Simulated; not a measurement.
# An elementary step

Start structure (C$_{2}$H$_{6}$FS (charge -1), closed shell), relaxed at PBE0-D4/def2-TZVPD:

```tsv
atom	x (Å)	y (Å)	z (Å)
F1	0.4145	-2.0639	1.1068
C2	0.1394	-0.7393	0.7060
C3	0.5541	-0.5180	-0.7164
H4	0.0121	-1.1856	-1.3925
S5	-0.7885	2.7948	0.1754
H6	0.6723	-0.0734	1.3868
H7	-0.9299	-0.5696	0.8419
H8	0.3108	0.5242	-0.9578
H9	1.6282	-0.6819	-0.8436
H10	-2.0129	2.5126	-0.3067
```

The step: [C₂H₅F ([CH3][CH2][F]) + HS]⁻ → [C₂H₄ ([CH2][CH2]) + HF + HS]⁻; bonds formed: F1–H10, H4–S5; bonds broken: F1–C2, C3–H4, S5–H10. Basis: def2-TZVPPD and def2-QZVPPD; cores frozen in the correlated methods. Extrapolation: Hartree–Fock as exp(−7.88 √X), correlation as X^−2.97. Energies below are by CCSD(T) at an estimated basis limit (MP2 extrapolated from triple and quadruple zeta, plus CCSD(T) − MP2 in triple zeta).

Problem. What are the electronic barrier and the energy of the step, from the start structure to the end structure? (To be estimated.)

Solution. The calculation gives: Barrier 179.9 kJ/mol; step energy -10.1 kJ/mol (downhill); reverse barrier, their difference, 189.9 kJ/mol. Barrier and step energy count from the start structure, the reverse barrier from the end structure.

The saddle point: One imaginary mode of 476i cm⁻¹.
```tsv
pair	start (Å)	saddle (Å)	end (Å)
F1–H10	5.37	2.35	1.00
H4–S5	4.35	1.46	1.34
F1–C2	1.41	1.73	3.43
C3–H4	1.09	1.75	5.05
S5–H10	1.35	1.34	1.93
```

Zero-point energy (harmonic, PBE0-D4): ZPE is 195.6 kJ/mol at the start and 179.1 kJ/mol at the saddle, so the barrier goes from 179.9 to 163.4 kJ/mol.

T1 diagnostic: at most 0.016.

Labels in which every atom is bracketed show which atoms are joined, not bond orders.

For scale, one of the runs: CCSD(T)/def2-TZVPPD, 267 basis functions, launched by `dft run in.yaml --threads 4 --pin off --events-out ev --progress --plain --max-ram 9574MiB`. Time: 2.1 min of wall clock on 4 CPU threads of a Oxide Virtual Turin-like; the host was shared. Peak host memory: 6.8 GiB.
